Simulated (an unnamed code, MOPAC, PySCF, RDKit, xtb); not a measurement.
Dimer: CH4 (SMILES C) (first 5 atoms) with C2H6 (SMILES CC); geometry from B3LYP-D3(BJ)/def2-TZVP, rigid monomers moved along the line of their centres of mass till C1···H9 is 3.48 Å.
(charge 0, multiplicity 1):
```xyz
13

C     -0.028     0.023     0.129
H     -0.985    -0.496     0.093
H      0.267     0.311    -0.879
H     -0.119     0.912     0.751
H      0.727    -0.638     0.554
C     -0.391    -0.660     4.390
C      0.436     0.622     4.364
H      0.206    -1.510     4.728
H     -0.778    -0.902     3.399
H     -1.244    -0.568     5.065
H      0.822     0.867     5.356
H     -0.160     1.472     4.024
H      1.290     0.530     3.691
```

```tsv
level	interaction energy (kJ/mol)	cost
MMFF94	-1.9	-
UFF	-3.4	-
GFN-FF	-2.3	-
AM1	0.4	-
PM3	-1.3	-
PM6	-0.4	-
PM7	-2.6	-
GFN1-xTB	-2.0	-
GFN2-xTB	-2.3	-
HF/STO-3G (no counterpoise)	0.2	-
HF/3-21G (no counterpoise)	-0.4	-
HF/6-31G*	0.5	-
HF/6-31G* (no counterpoise)	0.1	-
HF/aug-cc-pVDZ	0.5	-
PBE/def2-TZVPPD	-1.1	×1
PBE-D3(BJ)/def2-TZVPPD	-3.4	×1
PBE-D4/def2-TZVPPD	-3.2	×1
BP86/6-31G* (no counterpoise)	1.4	-
r2SCAN/def2-TZVPPD	-1.1	×2
r2SCAN-D3(BJ)/def2-TZVPPD	-2.4	×2
r2SCAN-D4/def2-TZVPPD	-2.2	×2
B3LYP/3-21G (no counterpoise)	-0.5	-
B3LYP/6-31G*	0.9	-
B3LYP/6-31G* (no counterpoise)	0.1	-
B3LYP/6-311+G** (no counterpoise)	0.8	-
B3LYP/def2-TZVPPD	0.8	×2
B3LYP-D3(BJ)/def2-TZVPPD	-2.4	×2
B3LYP-D4/def2-TZVPPD	-2.1	×2
PBE0/def2-TZVPPD	-0.8	×1
PBE0-D3(BJ)/def2-TZVPPD	-3.0	×1
PBE0-D4/def2-TZVPPD	-2.9	×1
M06-2X/6-31G* (no counterpoise)	-2.6	-
wB97X-V/def2-TZVPPD	-2.5	×3
wB97M-V/def2-TZVPPD	-2.2	×4
MP2/6-31G*	-0.7	-
MP2/6-31G* (no counterpoise)	-1.6	-
MP2/aug-cc-pVDZ	-2.1	-
SCS-MP2/aug-cc-pVDZ	-1.5	-
CCSD/aug-cc-pVDZ	-1.9	-
CCSD(T)/aug-cc-pVDZ	-2.2	×9
```

The rows run from -3.4 (UFF) to 1.4 kJ/mol (BP86/6-31G* (no counterpoise)). In aug-cc-pVDZ the value moves HF 0.5, MP2 -2.1, CCSD -1.9, CCSD(T) -2.2, a shift of -2.7 from HF to CCSD(T). The dispersion term adds -2.3 in PBE-D3(BJ), -2.2 in PBE-D4, -1.3 in r2SCAN-D3(BJ). The 6 functionals in def2-TZVPPD without D3 or D4 span 3.3, from wB97X-V to B3LYP.

Monomers are frozen at their geometry in the pair; levels with a basis set take the counterpoise correction. Rows marked so take none. RDKit's UFF carries no charges.

Cores are frozen in the correlated methods. Rows in 3-21G, 6-311+G**, 6-31G*, STO-3G carry no dispersion term and start afresh at each structure (6-31G* with six Cartesian d functions). MP2/6-31G* freezes PySCF's default core. The state that AM1, PM3, PM6, PM7 reach isn't checked; PM7 holds dispersion and hydrogen-bond terms.

Programs: the unnamed code with Gaussian orbitals; MOPAC for AM1, PM3, PM6, PM7 (differences of heats of formation); PySCF for 3-21G rows, 6-311+G** rows, 6-31G* rows, STO-3G rows, the dispersion terms; RDKit for the force fields; xtb for the GFN methods. Values without a source in brackets are computed.

Costs are rough ratios of core time to PBE/def2-TZVPPD (about 5 s over the structures, on one shared machine); a dash marks a level with no comparable run of its own.
